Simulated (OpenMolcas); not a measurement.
# A workflow on triplet BClO, part 2 of 2

OpenMolcas 26.06. The steps go on from the part before.

**5. The energy at SC-NEVPT2(2,2)/STO-3G (run 4)**

geom.xyz

```xyz
3

O      1.019560     0.606200     0.626990
B      0.113080     0.066620     0.069470
Cl    -1.132640    -0.672810    -0.696460
```

step4.input

```
&GATEWAY
  BasLib=$CurrDir
  Coord=geom.xyz
  Basis=STO-3G
  Group=NoSym

&SEWARD

&RASSCF
  FileOrb=$CurrDir/step2.RasOrb
  Spin=3
  Nactel=2 0 0
  Inactive=14
  Ras2=2
  OrbListing=Nothing
  OrbAppear=Compact

&CASPT2
  SC-NEVPT2
  Frozen=7
```

The basis set STO-3G is read from a file made from the Basis Set Exchange's data (not shown).

On the command line:

```
$ export MOLCAS_MEM=1860
$ pymolcas step4.input > step4.log
```

What it wrote:

```text
--- Start Module: gateway ---

                                              &GATEWAY

                       available to each process: 1.9 GB of memory, 1 thread

 Basis Set     1 Label: O.STO-3G
 Basis set is read from library:.
 basistype.tbl is not found

 Basis Set     2 Label: B.STO-3G
 Basis set is read from library:.
 basistype.tbl is not found

 Basis Set     3 Label: CL.STO-3G
 Basis set is read from library:.
 basistype.tbl is not found

++    Symmetry information:
      ---------------------

                    Character Table for C1

                             E
                    a        1  x, y, xy, Rz, z, xz, Ry, yz, Rx, I
--

++    Basis set information:
      ----------------------

      Basis set label: O.STO-3G.........

      Electronic valence basis set:
      ------------------
      Associated Effective Charge   8.000000 au
      Associated Actual Charge      8.000000 au
      Nuclear Model: Point charge

      Shell  nPrim  nBasis  Cartesian Spherical Contaminant
         s       6       2        X
         p       3       1        X

      Basis set label: B.STO-3G.........

      Electronic valence basis set:
      ------------------
      Associated Effective Charge   5.000000 au
      Associated Actual Charge      5.000000 au
      Nuclear Model: Point charge

      Shell  nPrim  nBasis  Cartesian Spherical Contaminant
         s       6       2        X
         p       3       1        X

      Basis set label: CL.STO-3G.........

      Electronic valence basis set:
      ------------------
      Associated Effective Charge  17.000000 au
      Associated Actual Charge     17.000000 au
      Nuclear Model: Point charge

      Shell  nPrim  nBasis  Cartesian Spherical Contaminant
         s       9       3        X
         p       6       2        X
--

++    Molecular structure info:
      -------------------------

                    ************************************************
                    **** Cartesian Coordinates / bohr, angstrom ****
                    ************************************************

     Center  Label                x              y              z                     x              y              z
        1      O1               1.926689       1.145552       1.184839              1.019560       0.606200       0.626990
        2      B2               0.213690       0.125894       0.131279              0.113080       0.066620       0.069470
        3      CL3             -2.140379      -1.271427      -1.316119             -1.132640      -0.672810      -0.696460

                    ***************************************
                    *    InterNuclear Distances / bohr    *
                    ***************************************

               1 O1            2 B2            3 CL3
    1 O1       0.000000
    2 B2       2.254785        0.000000
    3 CL3      5.351413        3.096629        0.000000

                    *******************************************
                    *    InterNuclear Distances / angstrom    *
                    *******************************************

               1 O1            2 B2            3 CL3
    1 O1       0.000000
    2 B2       1.193181        0.000000
    3 CL3      2.831846        1.638665        0.000000
--

            Nuclear Potential Energy             70.60310213 au

--- Stop Module: gateway /rc=_RC_ALL_IS_WELL_ ---

--- Start Module: seward ---

                                              &SEWARD

                       available to each process: 1.9 GB of memory, 1 thread

               SEWARD will generate:
                  Multipole Moment integrals up to order  2
                  Kinetic Energy integrals
                  Nuclear Attraction integrals (point charge)
                  One-Electron Hamiltonian integrals
                  Velocity integrals
                  Orbital angular momentum around ( -0.6725  -0.3994  -0.4135 )
                  Velocity quadrupole around ( -0.6725  -0.3994  -0.4135 )
                  Two-Electron Repulsion integrals

                   Integrals are discarded if absolute value <: 1.00E-14
                   Integral cutoff threshold is set to       <: 1.00E-16

            Nuclear Potential Energy             70.60310213 au

      Basis set specifications :
      Symmetry species         a
      Basis functions           19

--- Stop Module: seward /rc=_RC_ALL_IS_WELL_ ---

--- Start Module: rasscf ---

                                              &RASSCF

                       available to each process: 1.9 GB of memory, 1 thread

      Header of the ONEINT file:
      --------------------------

      OrdInt status: non-squared

      Cartesian coordinates in angstrom:
      -----------------------------------------------------
      No.  Label        X            Y            Z
      -----------------------------------------------------
       1   O1         1.01956000   0.60620000   0.62699000
       2   B2         0.11308000   0.06662000   0.06947000
       3   CL3       -1.13264000  -0.67281000  -0.69646000
      -----------------------------------------------------
      Nuclear repulsion energy =   70.60310213

++    Wave function specifications:
      -----------------------------

      Number of closed shell electrons          28
      Number of electrons in active shells       2
      Max number of holes in RAS1 space          0
      Max nr of electrons in RAS3 space          0
      Number of inactive orbitals               14
      Number of active orbitals                  2
      Number of secondary orbitals               3
      Spin quantum number                      1.0
      State symmetry                             1
--

++    Orbital specifications:
      -----------------------

      Symmetry species                           1
                                                 a
      Frozen orbitals                            0
      Inactive orbitals                         14
      Active orbitals                            2
      RAS1 orbitals                              0
      RAS2 orbitals                              2
      RAS3 orbitals                              0
      Secondary orbitals                         3
      Deleted orbitals                           0
      Number of basis functions                 19
--

++    CI expansion specifications:
      ----------------------------

      Number of CSFs                             1
      Number of determinants                     1
      Number of root(s) required                 1
      Root chosen for geometry opt.              1
      CI root used                               1

      highest root included in the CI            1
      max. size of the explicit Hamiltonian      1
--

++    Optimization specifications:
      ----------------------------

      RASSCF algorithm: Conventional
      Maximum number of macro iterations       200
      Maximum number of SX iterations          100
      Threshold for RASSCF energy            1.000E-08
      Threshold for max MO rotation          1.000E-01
      Threshold for max BLB element          1.000E-04
      Level shift parameter                  5.000E-01
      Make Quasi-Newton update
--

      The MO-coefficients are taken from the file:
      step2.RasOrb
      Title: RASSCF average (pseudo-natural) orbitals

      Total molecular charge    0.00

      ************************************************************************************************************************
      *                                            Wave function control section                                             *
      ************************************************************************************************************************

                                         RASSCF iterations: Energy and convergence statistics
                                         ----------------------------------------------------

          iter iter root      energy       change     param      element    value   shift minimum  type update hh:mm:ss
 Nr of preliminary CI iterations:   1
        1   1    3    1  -552.61701893    0.00E+00   2.85E-06   14  17 1  2.24E-06   0.33   0.00    SX    NO    0:00:00
        2   1    3    1  -552.61701893   -2.41E-11   2.38E-06   16  18 1 -1.39E-06   0.33   0.00    SX    NO    0:00:00
        3   1    3    1  -552.61701893   -1.32E-11   1.99E-06   16  18 1 -1.16E-06   0.33   0.00    SX    NO    0:00:00
        4   1    3    1  -552.61701893   -1.09E-11   1.66E-06   16  18 1 -9.68E-07   0.33   0.00    SX    NO    0:00:00
      Convergence after  4 iterations
        5   1    3    1  -552.61701893   -4.89E-12   1.66E-06   16  18 1 -8.08E-07   0.33   0.00    SX    NO    0:00:00

      ************************************************************************************************************************
                                                      Wave function printout:
                       occupation of active orbitals, and spin coupling of open shells (u,d: Spin up or down)
      ************************************************************************************************************************

      Note: transformation to natural orbitals
      has been made, which may change the order of the CSFs.

      printout of CI-coefficients larger than  0.05 for root  1
      energy=    -552.617019
      conf/sym  11     Coeff  Weight
             1  uu   1.00000 1.00000

      Natural orbitals and occupation numbers for root  1
      sym 1:   1.000000   1.000000

      ************************************************************************************************************************
      *                                                    Final results                                                     *
      ************************************************************************************************************************

++    Final optimization conditions:
      ------------------------------

      Average CI energy                            -552.61701893
      RASSCF energy for state  1                   -552.61701893
      Super-CI energy                                -0.00000000
      RASSCF energy change                           -0.00000000
      Max change in MO coefficients               2.425E-06
      Max non-diagonal density matrix element     1.663E-06
      Maximum BLB matrix element                 -8.078E-07
      (orbital pair  16,  18 in symmetry   1)
      Norm of electronic gradient            1.297E-06
--

      Final state energy(ies):
      ------------------------

::    RASSCF root number  1 Total energy:   -552.61701893
      Von Neumann Entropy (Root   1) =  1.00000

      Mulliken population analysis for root number:  1
      -----------------------------------------------

++    Molecular charges:
      ------------------

      Mulliken charges per centre
      ---------------------------

                O1      B2      CL3
      Total    8.1249  4.7191 17.1560

      N-E     -0.1249  0.2809 -0.1560

      Total electronic charge=   30.000000

      Total            charge=   -0.000000
--

      Expectation values of various properties for root number:  1
      -----------------------------------------------------------

++    Molecular properties:
      ---------------------

      Charge (e):
                      =   -0.0000
      Dipole Moment (debye):
      Origin of the operator (angstrom)=   -0.3559   -0.2113   -0.2188
                   X=  7.4697E-01               Y=  4.4886E-01               Z=  4.5605E-01           Total=  9.8357E-01
      Quadrupole Moment (debye*angstrom):
      Origin of the operator (angstrom)=   -0.3559   -0.2113   -0.2188
                  XX= -2.2138E+01              XY= -1.2514E+00              XZ= -1.4313E+00              YY= -2.1034E+01
                  YZ= -5.9470E-01              ZZ= -2.0864E+01
      In traceless form (debye*angstrom)
                  XX= -1.1887E+00              XY= -1.8771E+00              XZ= -2.1469E+00              YY=  4.6661E-01
                  YZ= -8.9205E-01              ZZ=  7.2211E-01
--

      Mulliken spin population analysis for root number:  1
      ---------------------------------------------------

++    Molecular charges:
      ------------------

      Mulliken spin population per centre
      ---------------------------

                O1      B2      CL3
      Total    0.9972  0.9323  0.0705

      Total electronic spin=    2.000000
--

      Average orbitals are written to the RASORB file
      Natural orbitals for root   1 are written to the RASORB.1 file
      Spin density orbitals for root   1 are written to the SPDORB.1 file

--- Stop Module: rasscf /rc=_RC_ALL_IS_WELL_ ---

--- Start Module: caspt2 ---

                                              &CASPT2

                       available to each process: 1.9 GB of memory, 1 thread

 ###############################################################################
 ###    WARNING: User changed nr of frozen orbitals.                         ###
 ###############################################################################

++    Wave function specifications:
      -----------------------------

      Number of closed shell electrons          14
      Number of electrons in active shells       2
      Max number of holes in RAS1 space          0
      Max number of electrons in RAS3 space      0
      Number of inactive orbitals                7
      Number of active orbitals                  2
      Number of secondary orbitals               3
      Spin quantum number                      1.0
      State symmetry                             1
      Number of CSFs                             1
      Number of CASSCF root(s) available         1
      NEVPT2 state passed to geometry opt.       1
      A file JOBMIX will be created
      This is a high spin open shell RHF reference function
--

++    Orbital specifications:
      -----------------------

      Symmetry species                           1
                                                 a
      Frozen orbitals                            7
      Inactive orbitals                          7
      Active orbitals                            2
      Secondary orbitals                         3
      Deleted orbitals                           0
      Number of basis functions                 19
--

++    NEVPT2 specifications:
      ----------------------

      Type of calculation                        SS-NEVPT2
      Internal contraction for energies          partially and strongly contracted
                                                 (PC-NEVPT2 and SC-NEVPT2)
      Denominator threshold for SC-NEVPT2        1.00E-09
      Fock operator                              state-specific
      0th-order Hamiltonian                      DYALL
      IPEA shift                                 0.00
      Real shift                                 0.00
      Imaginary shift                            0.00
      The input orbitals will be transformed to quasi-canonical
--

--------------------------------------------------------------------------------
 Estimated memory requirements:
  POLY3 :                   250042
  RHS:                      250660
  SIGMA :                   250672
  PRPCTL:                        0
 Available workspace:    232491961

++ NEVPT2 computation for group   1

********************************************************************************
 Multi-State initialization phase begins for group   1
--------------------------------------------------------------------------------
********************************************************************************
 Compute H0 matrices for state    1
--------------------------------------------------------------------------------
--------------------------------------------------------------------------------
 H0 matrices have been computed.

********************************************************************************
  NEVPT2 EQUATION SOLUTION
--------------------------------------------------------------------------------
 ###############################################################################
 ###    Location: AixRd                                                      ###
 ###    File: LUCIEX                                                         ###
 ###    Premature abort while reading buffer from disk                       ###
 ###    End of file reached                                                  ###
 ###############################################################################

--- Stop Module: caspt2 /rc=-6 ---

.########################.
.# Non-zero return code #.
.########################.

    Timing: Wall=1.52 User=1.15 System=0.36
```

Wall time 1.8 s (1 thread of Arm Neoverse V1, shared host); peak memory 0.37 GiB.

The program stopped with an error.

**6. The energy at MRCI(2,2)/STO-3G (run 5)**

geom.xyz is that of step 5.

step5.inp

```
&GATEWAY
 BASLIB=$CurrDir
 COORD=geom.xyz
 BASIS=STO-3G
 GROUP=NoSym

&SEWARD

&RASSCF
 FILEORB=$CurrDir/step2.RasOrb
 SPIN=3
 NACTEL=2 0 0
 INACTIVE=14
 RAS2=2
 ORBLISTING=Nothing
 ORBAPPEAR=Compact

&MOTRA
 LUMORB
 FROZEN=7

&GUGA
 ELECTRONS=16
 SPIN=3
 INACTIVE=7
 ACTIVE=2
 CIALL=1

&MRCI
 SDCI
```

The basis set STO-3G is read from a file made from the Basis Set Exchange's data (not shown).

On the command line:

```
$ export MOLCAS_MEM=1860
$ pymolcas step5.inp > step5.log
```

What it wrote (excerpt; [...] marks lines left out):

```text
--- Start Module: gateway ---
[...]
--- Stop Module: gateway /rc=_RC_ALL_IS_WELL_ ---
[...]
      Basis functions           19
[...]
      Number of active orbitals                  2
[...]
      Spin quantum number                      1.0
[...]
      Active orbitals                            2
[...]
      Number of CSFs                             1
[...]
      Number of root(s) required                 1
[...]
      Convergence after  4 iterations
[...]
      printout of CI-coefficients larger than  0.05 for root  1
      energy=    -552.617019
      conf/sym  11     Coeff  Weight
             1  uu   1.00000 1.00000
      Natural orbitals and occupation numbers for root  1
      sym 1:   1.000000   1.000000
      ************************************************************************************************************************
      *                                                    Final results                                                     *
[...]
::    RASSCF root number  1 Total energy:   -552.61701893
[...]
      Dipole Moment (debye):
      Origin of the operator (angstrom)=   -0.3559   -0.2113   -0.2188
                   X=  7.4697E-01               Y=  4.4886E-01               Z=  4.5605E-01           Total=  9.8357E-01
      Quadrupole Moment (debye*angstrom):
[...]
      *** WARNING: Default frozen orbitals is overwritten by user input.
      *** Default values:   7
[...]
--- Start Module: guga ---
[...]
--- Stop Module: guga /rc=_RC_ALL_IS_WELL_ ---
--- Start Module: mrci ---
[...]
       (But an ACPF correction will be computed)
       USE THE DEFAULT ACPF G-VALUE GFAC=  0.12500000000000000
[...]
                      CI ENERGY:  -552.69017342
[...]
                ACPF CORRECTION:    -0.01142244
[...]
      Total electronic charge=   30.000000
      Total            charge=   -0.000000
[...]
     ACPF CORRECTION:     -0.01142244
[...]
  CI State   1     Total energy:   -552.69017342     QDav:     -0.01335205     QACPF:     -0.01142244
[...]
--- Stop Module: mrci /rc=_RC_ALL_IS_WELL_ ---
[...]
```

Wall time 1.9 s (1 thread of Arm Neoverse V1, shared host); peak memory 0.37 GiB.

**7. Summary of results**

This closing draws on all 2 parts.

```
                                                 quantity                value
                          run 1, UHF/STO-3G: total energy        -552.62001 Eh
                         run 1, UHF/STO-3G: dipole moment               0.98 D
    run 1, UHF/STO-3G: HOMO energy (highest over α and β)             -3.88 eV
     run 1, UHF/STO-3G: LUMO energy (lowest over α and β)              3.32 eV
                                  run 1, UHF/STO-3G: ⟨S²⟩                2.011
                  run 2, CASSCF(2,2)/STO-3G: total energy        -552.61702 Eh
run 2, CASSCF(2,2)/STO-3G: dipole moment (CASSCF density)               0.98 D
                  run 3, CASPT2(2,2)/STO-3G: total energy        -552.66834 Eh
run 3, CASPT2(2,2)/STO-3G: dipole moment (CASSCF density)               0.98 D
                    run 5, MRCI(2,2)/STO-3G: total energy        -552.69017 Eh
  run 5, MRCI(2,2)/STO-3G: dipole moment (CASSCF density)               0.98 D
                             run 4, SC-NEVPT2(2,2)/STO-3G  no result (crashed)
```

What this shows: Mulliken charges (run 2, CASSCF(2,2)/STO-3G) run from -0.16 on Cl3 to +0.28 on B2; they depend strongly on the basis. 1 of the 5 runs did not end normally.
